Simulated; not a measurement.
**C₃H₃FO: two vibrations frozen in**

Program: an electronic-structure code. Level of theory: RKS PBE-D4/def2-SVP. These are calculated values, not measurements.

**1. Starting geometry**

SMILES `FC1C=CO1`, 8 atoms, charge 0, spin multiplicity 1.

Atoms are counted from 1 here; the program's logs count them from 0.

Bond lengths: F1–C2 1.352 Å, C2–C3 1.513 Å, C2–O5 1.477 Å, C2–H6 1.113 Å, C3–C4 1.352 Å, C3–H7 1.093 Å, C4–O5 1.388 Å, C4–H8 1.101 Å. Angles: F1–C2–C3 119.5°, F1–C2–O5 111.7°, F1–C2–H6 109.1°, C3–C2–O5 89.1°, C3–C2–H6 116.9°, O5–C2–H6 108.4°, C2–C3–C4 85.4°, C2–C3–H7 136.0°, C4–C3–H7 138.2°, C3–C4–O5 99.9°, C3–C4–H8 139.8°, O5–C4–H8 120.3°, C2–O5–C4 85.5°.

Geometry (Å):

```
F    -1.10792    1.26822    1.09604
C    -0.24372    0.81648    0.15912
C     0.63323   -0.37675    0.46871
C    -0.01346   -0.97881   -0.55462
O    -0.92864    0.01487   -0.87538
H     0.24535    1.68539   -0.33533
H     1.47484   -0.58276    1.13536
H     0.03253   -1.90383   -1.14960
```

This geometry comes from a loose relaxation at PBE in a small basis, which is not shown.

**4. The grid**

- normal mode 7 (916 cm⁻¹): 9 values from −0.805 to 0.805 amu½·Å
- normal mode 9 (1022 cm⁻¹): 9 values from −0.72 to 0.72 amu½·Å

Nothing else is relaxed (straight displacements along the two mass-weighted modes). Energies count from the relaxed molecule at the same level. Points are written as (first, second).

Displacement patterns for an amplitude of 1 (Å):

```
atom      x1      y1      z1      x2      y2      z2
  F1   0.012   0.009  -0.019  -0.005  -0.001   0.004
  C2  -0.003  -0.129   0.070   0.012   0.017  -0.013
  C3   0.012   0.043  -0.009  -0.032   0.016  -0.041
  C4   0.033   0.027  -0.043   0.081  -0.074   0.026
  O5  -0.037   0.026  -0.032  -0.084   0.062  -0.012
  H6   0.219  -0.182   0.202   0.294   0.019   0.263
  H7  -0.016   0.492   0.159  -0.029  -0.254  -0.130
  H8  -0.325  -0.194   0.273   0.461  -0.249   0.329
```

(The set-up runs are not shown.)

**5. The run at (−0.201 amu½·Å, 0.54 amu½·Å)**

input.yaml

```yaml
crystal:
  periodic: [false, false, false]
  atoms:
    - { symbol: F, position_ang: [-1.113765, 1.265824, 1.101259] }
    - { symbol: C, position_ang: [-0.237087, 0.851211, 0.137595] }
    - { symbol: C, position_ang: [0.613503, -0.37675, 0.44841] }
    - { symbol: C, position_ang: [0.023283, -1.0244, -0.531346] }
    - { symbol: O, position_ang: [-0.966544, 0.043845, -0.875282] }
    - { symbol: H, position_ang: [0.360715, 1.731828, -0.233088] }
    - { symbol: H, position_ang: [1.463044, -0.818996, 1.032572] }
    - { symbol: H, position_ang: [0.347208, -1.999295, -1.026749] }
basis:
  gaussian: { orbitals: def2-SVP }
hamiltonian:
  xc: pbe
  dispersion: d4
output:
  forces: true
```

On the command line:

```sh
$ dft run input.yaml --threads 1 --pin off --max-ram 2560MiB --backend cpu --events-out ev --progress --plain --runs-dir out
```

What time and memory should one allow on 1 thread of Arm Neoverse V2, shared host?

About 1.7 s, with a peak of 0.1 GiB.
